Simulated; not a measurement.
**Molecular dynamics of BFH5P**

The input (input.yaml):

```yaml
crystal:
  periodic: [false, false, false]
  atoms:
    - { symbol: B, position_ang: [0.111551, -0.293119, 0.210006] }
    - { symbol: H, position_ang: [-0.272652, 0.369313, 1.280469] }
    - { symbol: H, position_ang: [1.25032, 0.066073, 0.066175] }
    - { symbol: F, position_ang: [-0.813524, -0.2232, -0.77929] }
    - { symbol: P, position_ang: [0.390535, -2.362102, 0.93873] }
    - { symbol: H, position_ang: [-0.820611, -2.769659, 0.306537] }
    - { symbol: H, position_ang: [1.17886, -2.503555, -0.237041] }
    - { symbol: H, position_ang: [-0.240079, -0.706147, 1.391714] }
basis:
  gaussian: { orbitals: def2-SVP }
hamiltonian:
  xc: b3lyp
  dispersion: d4
md:
  timestep: 0.5
  n_steps: 200
  ensemble: nve
  temperature: 100.0
  initial_velocities: maxwell_boltzmann
  seed: 4230
```

Run as:

```bash
$ dft run input.yaml --threads 1 --pin off --max-ram 2048MiB --backend cpu --events-out ev --progress --plain --runs-dir out
```

It starts at the highest image of a converged band, a first-order saddle point between two minima.

Output, in part (step lines, the closing report, with atoms numbered from 0):

```
md step     0: t =     0.00 fs  T =   100.0 K  F+E_penalty+E_count = -12758.03514407 eV  E_kin = 0.077556 eV  conserved = -12757.95758807 eV  (24 SCF iters)
md step     1: t =     0.50 fs  T =    98.3 K  F+E_penalty+E_count = -12758.03377381 eV  E_kin = 0.076206 eV  conserved = -12757.95756815 eV  (30 SCF iters)
md step     2: t =     1.00 fs  T =    93.2 K  F+E_penalty+E_count = -12758.02977549 eV  E_kin = 0.072253 eV  conserved = -12757.95752294 eV  (23 SCF iters)
md step     3: t =     1.50 fs  T =    85.6 K  F+E_penalty+E_count = -12758.02384575 eV  E_kin = 0.066383 eV  conserved = -12757.95746284 eV  (23 SCF iters)
md step     4: t =     2.00 fs  T =    76.7 K  F+E_penalty+E_count = -12758.01692325 eV  E_kin = 0.059524 eV  conserved = -12757.95739963 eV  (23 SCF iters)
md step     5: t =     2.50 fs  T =    67.9 K  F+E_penalty+E_count = -12758.01000281 eV  E_kin = 0.052659 eV  conserved = -12757.95734417 eV  (23 SCF iters)
md step     6: t =     3.00 fs  T =    60.2 K  F+E_penalty+E_count = -12758.00396175 eV  E_kin = 0.046657 eV  conserved = -12757.95730490 eV  (23 SCF iters)
md step     7: t =     3.50 fs  T =    54.3 K  F+E_penalty+E_count = -12757.99942320 eV  E_kin = 0.042136 eV  conserved = -12757.95728688 eV  (23 SCF iters)
[... lines left out ...]
Total energy: -12759.07223491 eV, -468.8872562233 hartree
Atom 0 at    -0.222329     1.138248    -0.260419 Å, force    -1.066630    -0.200551     0.373840 eV/Å
Atom 1 at    -1.182360     1.695125     0.240971 Å, force     0.526816     0.515471     0.085421 eV/Å
Atom 2 at     0.935418     1.458718    -0.284461 Å, force     0.023627     0.042020    -0.078898 eV/Å
Atom 3 at    -0.617887    -0.003919    -0.784459 Å, force     0.520576    -0.393828    -0.362274 eV/Å
Atom 4 at     0.435137    -2.952824     1.056235 Å, force     0.885539    -0.677906    -0.739200 eV/Å
Atom 5 at     0.795614    -4.187555     1.740525 Å, force    -0.240224     0.489581    -0.147169 eV/Å
Atom 6 at    -0.757824    -3.487673     0.492048 Å, force    -0.127200    -0.004472     0.097360 eV/Å
Atom 7 at    -0.172222    -2.354123     2.150463 Å, force    -0.522504     0.229686     0.770919 eV/Å
Dipole moment:    -0.053070     0.029896     0.124801 e Å
```

The steps, from the saved trajectory:

| time (fs) | T (K) | potential energy less start (eV) | conserved less start (meV/atom) |
| --- | --- | --- | --- |
| 0 | 100 | 0.000 | 0.00 |
| 3 | 60 | 0.031 | 0.04 |
| 6 | 52 | 0.038 | 0.02 |
| 9 | 30 | 0.054 | 0.03 |
| 12 | 52 | 0.038 | 0.02 |
| 15 | 67 | 0.025 | 0.02 |
| 18 | 63 | 0.029 | 0.03 |
| 21 | 78 | 0.017 | 0.02 |
| 24 | 81 | 0.015 | 0.03 |
| 27 | 111 | -0.008 | 0.02 |
| 30 | 127 | -0.021 | 0.03 |
| 33 | 183 | -0.064 | 0.03 |
| 36 | 310 | -0.162 | 0.02 |
| 39 | 469 | -0.286 | 0.02 |
| 42 | 677 | -0.448 | -0.01 |
| 45 | 803 | -0.545 | -0.02 |
| 48 | 799 | -0.542 | 0.03 |
| 51 | 887 | -0.610 | 0.01 |
| 54 | 1015 | -0.709 | 0.01 |
| 57 | 1166 | -0.826 | 0.00 |
| 60 | 1267 | -0.905 | 0.00 |
| 63 | 1305 | -0.934 | 0.01 |
| 66 | 1340 | -0.962 | 0.02 |
| 69 | 1385 | -0.997 | 0.01 |
| 72 | 1442 | -1.041 | 0.01 |
| 75 | 1482 | -1.072 | -0.01 |
| 78 | 1453 | -1.049 | 0.02 |
| 81 | 1449 | -1.046 | 0.00 |
| 84 | 1418 | -1.022 | 0.03 |
| 87 | 1468 | -1.061 | 0.00 |
| 90 | 1498 | -1.084 | 0.01 |
| 93 | 1521 | -1.102 | 0.00 |
| 96 | 1494 | -1.081 | 0.00 |
| 99 | 1427 | -1.029 | 0.04 |

All steps were run. The conserved energy stayed within 0.044 meV per atom of its start (net change 0.014 meV per atom), so the integration is sound. The kinetic energy rose, since the run started high on the potential surface and went downhill. It ends in pieces (BFH2 + H3P), so much of that is their flight and rotation, not heat. A run of 0.1 ps of so small a system gives no equilibrium averages. The orbitals stay closed-shell, which can raise the energy where a bond breaks towards radicals; this wasn't checked here.

Between its relaxed ends the band would form B1–P5, H2–H8 and break B1–H2, P5–H8. These pairs go: B1–P5 2.21 → 4.35 Å, H2–H8 1.08 → 4.59 Å, B1–H2 1.32 → 1.22 Å, P5–H8 1.83 → 1.39 Å. In the last frame they stand as before the step (other bonds may differ from the relaxed reactants and products). Also parted: B1–H8 1.30 → 4.24 Å. It ends as BFH2 + H3P. Pairs count as bonded within 1.25 times the sum of covalent radii (0.12 Å more for H–H).

Last frame:

```xyz
8
Properties=species:S:1:pos:R:3
B -0.222 1.138 -0.260
H -1.182 1.695 0.241
H 0.935 1.459 -0.284
F -0.618 -0.004 -0.784
P 0.435 -2.953 1.056
H 0.796 -4.188 1.740
H -0.758 -3.488 0.492
H -0.172 -2.354 2.151
```

Time of the run: 6.6 min on 1 thread of Arm Neoverse V1, with other jobs on the host, peak memory 0.12 GiB.
